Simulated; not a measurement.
Abstraction of H: CH6OSi + C3H5O → CH5OSi + C3H6O

Species: CH6OSi `CO[SiH3]`, singlet; C3H5O `[CH2]OC=C`, doublet; CH5OSi `CO[SiH2]`, doublet; C3H6O (methoxyethene) `C=COC`, singlet. A radical takes H: the energy is the difference in strength between the Si–H bond broken and the C–H bond made.

Shapes, held fixed at every level: PBE0-D4/def2-TZVP. Flexible molecules stand in one conformer, not always the lowest. Programs: an electronic-structure code. The zero-point and thermal change to 298 K, harmonic and unscaled (PBE0-D4/def2-TZVP), is +12.8 kJ/mol.

```tsv
level	kind	ΔH(298 K) (kJ/mol)	less CCSD(T)/CBS estimate	core time (sum over the molecules)
SPW92/def2-TZVPP	LDA	-42.2	-16.6	12 s
r2SCAN-D4/def2-TZVPP	meta-GGA	-24.9	+0.7	46 s
B3LYP-D4/def2-TZVPP	global hybrid	-22.7	+2.9	40 s
BHLYP-D4/def2-TZVPP	global hybrid	-16.9	+8.7	30 s
wB97X-V/def2-TZVPP	range-separated hybrid	-21.9	+3.7	80 s
CCSD(T)/def2-SVP	coupled cluster or CI	-27.7	-2.1	44 s
CCSD/def2-TZVPP	coupled cluster or CI	-23.5	+2.1	–
CCSD(T)/CBS estimate	coupled cluster or CI	-25.6	0.0	18 min
```

The highest level, CCSD(T)/CBS estimate, gives ΔH(298 K) = -25.6 kJ/mol; the levels span -42.2 to -16.9. The column of differences is taken from that level and isn't an error. No measured value is set beside it here. Open shells run unrestricted unless RO is named. The CBS estimate extrapolates MP2 from def2-TZVPP and def2-QZVPP and adds CCSD(T) − MP2 in the triple-zeta set, cores frozen. Core time is wall time times threads, on shared x86 and Arm servers, and rough.

Timing: 32 of the runs behind this (inputs of 8 to 10 atoms) took 0.85 s to 2.3 min of wall time each (median 5.3 s), on 2 to 4 threads (processor not recorded). Of these: BHLYP-D4/def2-TZVPP single point (4 runs), 2.4 to 4.1 s each; CCSD(T)/def2-TZVPP single point (4 runs), 40 s to 2 min each. The times give a sense of scale, and aren't a controlled comparison. The program was a development build.
